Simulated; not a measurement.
Q: Name a neutral molecule of C, F and H with LUMO energy (PBE/def2-TZVPP) between 0.50 and 0.80 eV and HOMO energy (PBE0/def2-TZVPP) between -9.50 and -9.20 eV (PBE0-D4/def2-TZVP geometry).

A: `CCF` (0.65 eV, -9.35 eV); `CCCF` (0.52 eV, -9.26 eV); `CC(F)C(F)F` (0.53 eV, -9.46 eV). Other molecules can fit too; these were computed, each in one conformer that needn't be the lowest.

Wall-clock times of runs on species here: PBE0-D4/def2-TZVP vibrational analysis (3 runs), 30 s to 3.2 min each. They ran on 2 to 4 threads of Arm Neoverse V1 or Intel Xeon Platinum 8175M (where recorded). Some shared hosts; development build.
